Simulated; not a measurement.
Input:

```yaml
crystal:
  periodic: [false, false, false]
  atoms:
    - { symbol: B, position_ang: [-0.713372, 1.149724, -1.432052] }
    - { symbol: Si, position_ang: [0.533615, 0.465834, -0.005147] }
    - { symbol: Al, position_ang: [0.296155, -1.494695, 1.34979] }
    - { symbol: H, position_ang: [-0.556618, 0.874175, -2.575836] }
    - { symbol: H, position_ang: [-1.644077, 1.831903, -1.152946] }
    - { symbol: H, position_ang: [1.644087, 1.433862, 0.26994] }
    - { symbol: H, position_ang: [-0.926848, -2.472639, 1.055479] }
    - { symbol: H, position_ang: [1.367048, -1.788164, 2.490772] }
magnetization:
  spin_polarized: true
  initial_magnetization: 1
basis:
  gaussian: { orbitals: "6-31G" }
hamiltonian:
  xc: { name: BHLYP }
phonons: {}
```

Command:

```bash
$ dft run input.yaml --threads 1 --pin off --max-ram 2048MiB --backend cpu --events-out ev --progress --plain --runs-dir out
```

Hardware: 1 thread of AMD EPYC (Zen 3), on a shared host.

Question: Roughly how long does this run take, and how much memory?

Answer: 2.6 min, with a peak of 0.14 GiB, for 0 ionic steps.
